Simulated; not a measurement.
Born–Oppenheimer molecular dynamics of CH6Si (8 atoms, charge 0, multiplicity 1). It starts at the highest image of a converged band. Of that band: Neighbouring images differ by up to 1.5 eV, so the band resolves the path poorly. A vibrational analysis at the climbing image gives one clearly imaginary mode, 1189i cm⁻¹: a first-order saddle point.

These are results of RKS B3LYP-D4/def2-SVP, not measurements.

* ensemble: NVE (velocity Verlet)
* time step: 0.5 fs
* steps asked: 200
* starting velocities drawn for: 100 K
* seed: 3267

Frames 0.5 fs apart, positions in Å.

Velocities at 60 fs (Å/ps):

```
Si -4.65 0.03 -8.35
C 13.49 0.56 15.18
H 38.42 8.22 -10.09
H -8.91 10.31 23.86
H -1.76 -12.51 25.50
H -45.86 -5.92 42.98
H -9.24 -6.30 -15.56
H -3.82 -1.21 -15.00
```

```xyz
8
Properties=species:S:1:pos:R:3 time_fs=60 energy_less_start_eV=-0.722 T=1028
Si 0.069 0.008 -0.880
C 1.445 0.025 2.391
H 0.710 0.103 1.531
H 1.227 -0.893 3.016
H 1.236 0.878 3.086
H 2.523 0.097 2.061
H -1.042 0.894 -0.365
H -0.824 -1.213 -0.594
8
Properties=species:S:1:pos:R:3 time_fs=60.5 energy_less_start_eV=-0.734 T=1042
Si 0.067 0.008 -0.884
C 1.452 0.026 2.398
H 0.730 0.107 1.527
H 1.223 -0.887 3.027
H 1.235 0.872 3.098
H 2.499 0.094 2.083
H -1.047 0.891 -0.372
H -0.826 -1.214 -0.601
8
Properties=species:S:1:pos:R:3 time_fs=61 energy_less_start_eV=-0.711 T=1013
Si 0.064 0.008 -0.888
C 1.458 0.026 2.406
H 0.752 0.111 1.524
H 1.220 -0.880 3.036
H 1.235 0.865 3.109
H 2.475 0.090 2.104
H -1.052 0.889 -0.380
H -0.828 -1.215 -0.609
8
Properties=species:S:1:pos:R:3 time_fs=61.5 energy_less_start_eV=-0.655 T=942
Si 0.062 0.007 -0.892
C 1.464 0.026 2.414
H 0.775 0.114 1.523
H 1.218 -0.872 3.042
H 1.234 0.857 3.118
H 2.454 0.086 2.124
H -1.058 0.888 -0.387
H -0.829 -1.216 -0.616
8
Properties=species:S:1:pos:R:3 time_fs=62 energy_less_start_eV=-0.585 T=854
Si 0.060 0.007 -0.897
C 1.470 0.027 2.423
H 0.799 0.117 1.524
H 1.216 -0.863 3.046
H 1.234 0.850 3.126
H 2.438 0.081 2.143
H -1.064 0.888 -0.393
H -0.829 -1.217 -0.624
8
Properties=species:S:1:pos:R:3 time_fs=62.5 energy_less_start_eV=-0.534 T=791
Si 0.057 0.007 -0.901
C 1.474 0.027 2.431
H 0.824 0.119 1.526
H 1.215 -0.855 3.048
H 1.234 0.844 3.133
H 2.431 0.077 2.159
H -1.071 0.888 -0.400
H -0.830 -1.218 -0.631
8
Properties=species:S:1:pos:R:3 time_fs=63 energy_less_start_eV=-0.530 T=786
Si 0.055 0.007 -0.905
C 1.478 0.027 2.440
H 0.849 0.121 1.529
H 1.215 -0.847 3.049
H 1.235 0.838 3.139
H 2.436 0.072 2.172
H -1.077 0.890 -0.406
H -0.830 -1.220 -0.639
8
Properties=species:S:1:pos:R:3 time_fs=63.5 energy_less_start_eV=-0.574 T=840
Si 0.053 0.007 -0.909
C 1.480 0.028 2.450
H 0.874 0.123 1.533
H 1.215 -0.840 3.049
H 1.235 0.833 3.144
H 2.450 0.068 2.183
H -1.085 0.891 -0.412
H -0.829 -1.221 -0.647
8
Properties=species:S:1:pos:R:3 time_fs=64 energy_less_start_eV=-0.639 T=921
Si 0.051 0.007 -0.913
C 1.482 0.028 2.459
H 0.898 0.124 1.537
H 1.215 -0.835 3.047
H 1.235 0.830 3.149
H 2.474 0.063 2.191
H -1.091 0.894 -0.418
H -0.829 -1.223 -0.655
8
Properties=species:S:1:pos:R:3 time_fs=64.5 energy_less_start_eV=-0.692 T=988
Si 0.048 0.007 -0.918
C 1.483 0.029 2.469
H 0.921 0.126 1.541
H 1.215 -0.832 3.046
H 1.236 0.829 3.153
H 2.505 0.059 2.198
H -1.099 0.896 -0.424
H -0.828 -1.225 -0.662
8
Properties=species:S:1:pos:R:3 time_fs=65 energy_less_start_eV=-0.713 T=1015
Si 0.046 0.007 -0.922
C 1.484 0.029 2.479
H 0.944 0.127 1.545
H 1.215 -0.833 3.044
H 1.236 0.830 3.158
H 2.540 0.054 2.205
H -1.105 0.899 -0.429
H -0.827 -1.227 -0.670
8
Properties=species:S:1:pos:R:3 time_fs=65.5 energy_less_start_eV=-0.703 T=1004
Si 0.044 0.007 -0.926
C 1.486 0.030 2.489
H 0.964 0.128 1.548
H 1.214 -0.837 3.042
H 1.236 0.833 3.162
H 2.575 0.048 2.213
H -1.112 0.902 -0.435
H -0.826 -1.230 -0.678
```

Of the whole run (100 fs, mean temperature of the second half 904 K): The conserved energy stayed within 0.49 meV per atom of its start (net change -0.052 meV per atom), so the integration is sound. The kinetic energy rose, since the run started high on the potential surface and went downhill. It ends in pieces (CH4 + H2Si), so much of that is their flight and rotation, not heat. A run of 0.1 ps of so small a system gives no equilibrium averages. The orbitals stay closed-shell, which can raise the energy where a bond breaks towards radicals; this wasn't checked here.

Run time: 2.5 min on 1 thread of Intel(R) Xeon(R) 6975P-C (Granite Rapids), with other jobs on the host, peak memory 0.12 GiB.
